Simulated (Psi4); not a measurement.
# BH5O (B(H2O)H3) in Psi4

Aim: the energy of BH5O (B(H2O)H3).

The results are computed with Psi4 1.11.

1 further run of the same task is left out (set aside as unsound or not needed).

## Step 1: The molecule

BH5O has 7 atoms, charge 0, and is taken as a singlet. SMILES: `[H]B([H])([H])<-O`. Geometry: relaxed at GFN2-xTB.

Bond lengths: B1–O2 1.700 Å, O2–H3 0.963 Å, O2–H4 0.962 Å, B1–H5 1.182 Å, B1–H6 1.191 Å, B1–H7 1.182 Å. Angles: B1–O2–H3 102.2°, B1–O2–H4 102.2°, O2–B1–H5 103.7°, O2–B1–H6 104.3°, O2–B1–H7 103.7°, H3–O2–H4 109.6°, H5–B1–H6 114.2°, H5–B1–H7 114.8°, H6–B1–H7 114.2°.

## Step 2: The job

The input, input.inp:

```
memory 1600 MB

molecule {
  B
  O 1 R2
  H 2 R3 1 A3
  H 2 R4 3 A4 1 D4
  H 1 R5 2 A5 4 D5
  H 1 R6 5 A6 2 D6
  H 1 R7 5 A7 6 D7

  R2 = 1.7003
  R3 = 0.962776
  A3 = 102.19607
  R4 = 0.962493
  A4 = 109.56008
  D4 = 107.86434
  R5 = 1.182201
  A5 = 103.69962
  D5 = 64.22196
  R6 = 1.191251
  A6 = 114.22122
  D6 = 112.80721
  R7 = 1.182121
  A7 = 114.84478
  D7 = 134.7818
  symmetry c1
  no_reorient
  no_com
}

set basis pcSseg-1
set scf_type pk
set docc [11]

energy('cisd')
```

Started as:

```console
$ psi4 -i input.inp -o input.out -n 1
```

input.out:

```text
Psi4 1.11 release

   => Loading Basis Set <=

    Name: PCSSEG-1
    Role: ORBITAL
    Keyword: BASIS

RuntimeError:
Fatal Error: Got 11 alpha electrons, expected 9.
DOCC and SOCC must specify the occupation of all electrons or none.

Printing out the relevant lines from the Psithon --> Python processed input file:
    """)
    core.IO.set_default_namespace("")
    core.set_global_option("BASIS", "pcSseg-1")
    core.set_global_option("SCF_TYPE", "pk")
    core.set_global_option("DOCC", [11])
--> energy('cisd')

!----------------------------------------------------------------------------------!
!                                                                                  !
! Fatal Error: Got 11 alpha electrons, expected 9.                                 !
! DOCC and SOCC must specify the occupation of all electrons or none.              !
!                                                                                  !
!----------------------------------------------------------------------------------!

    Psi4 run time: 0:00:00.15
```

Wall time 1.4 s (1 thread of Intel Xeon Platinum 8259CL at 2.50GHz (Skylake/Cascade Lake), shared host); peak memory 0.14 GiB.

## Step 3: Reading the log

The input was rejected.

The log says `Fatal Error: Got 11 alpha electrons, expected 9.`. What is wrong: the orbital occupation or active space doesn't match the electron count or the lowest state. To mend it: docc at its default in place of (11).
